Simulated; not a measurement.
Reactions of C4H7FS (`CC(C)(F)C=S`).

Program: an electronic-structure code. Geometries: PBE0-D4/def2-TZVP. ΔE: electronic, gas phase. CCSD(T)/CBS adds triple-zeta CCSD(T) − MP2 to the extrapolated MP2 energy (def2 sets, frozen cores). This one scheme is used for every species, atoms too. Functionals use def2-TZVPP. Open shells (•) are unrestricted, without spin–orbit coupling. Spin–orbit coupling would lower the free atoms: a little for C, F, S. One conformer a species, not always the lowest.

```csv
reaction,PBE-D4 (kJ/mol),PBE0-D4 (kJ/mol),r2SCAN-D4 (kJ/mol),B2PLYP (kJ/mol),CCSD(T)/CBS(def2) (kJ/mol)
`CC(C)(F)C=S` → `C=CCC(F)S`,22,21,26,26,25
`CC(C)(F)C=S` + H₂S → `CC(C)(F)S` + `C=S`,35,37,39,35,34
`CC(C)(F)C=S` + CH₄ → `CC=S` + `CC(C)F`,5,5,9,3,8
`CC(C)(F)C=S` → `CC(=S)C(C)F`,-18,-16,-16,-14,-11
`CC(C)(F)C=S` → `C=CC(C)(F)S`,5,4,5,9,7
`CC(C)(F)C=S` → 4 C• + F• + 7 H• + S•,5274,5174,5156,5079,5132
`CC(C)(F)C=S` + H–F → `CC(C)(F)F` + `C=S`,12,13,6,4,18
`CC(C)(F)C=S` → `C/C=C(\F)SC`,-2,2,4,10,18
`CC(C)(F)C=S` + `CCS` → `CCSC=S` + `CC(C)F`,-42,-33,-38,-31,-22
```

Largest T1 diagnostic: 0.016, for `C=S`.

Wall-clock times of runs on species here: PBE0-D4/def2-TZVP vibrational analysis (8 runs), 1.2 s to 2 min each. They ran on 2 to 4 threads of various Arm Neoverse and Intel Xeon processors (where recorded). Some shared hosts; development build.
